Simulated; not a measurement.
Input:

Input:
```yaml
crystal:
  periodic: [false, false, false]
  atoms:
    - {symbol: C, position_ang: [-0.04887922, 0.02816407, 0.01029449]}
    - {symbol: O, position_ang: [0.09072173, 1.27310310, -0.27738523]}
    - {symbol: O, position_ang: [-1.23147366, -0.37305957, 0.26682771]}
    - {symbol: H, position_ang: [-1.91131900, 0.32935391, 0.20573748]}
    - {symbol: C, position_ang: [1.05439472, -0.94695257, 0.03698835]}
    - {symbol: H, position_ang: [1.93332978, -0.51883307, 0.52200439]}
    - {symbol: H, position_ang: [0.74223535, -1.85924173, 0.53822897]}
    - {symbol: H, position_ang: [1.32196362, -1.18489202, -0.99951600]}
    - {symbol: H, position_ang: [1.00671254, 1.54599575, -0.46569164]}
basis:
  gaussian:
    orbitals: def2-TZVPD
hamiltonian:
  xc: {name: B2PLYP}
total_charge: 1
magnetization: {spin_polarized: false}
correlation: {electrons: outside_noble_gas}
```

### Question
Predict the final energy.

### Answer
-229.32744 Eh (B2PLYP/def2-TZVPD). The basis has 199 functions.
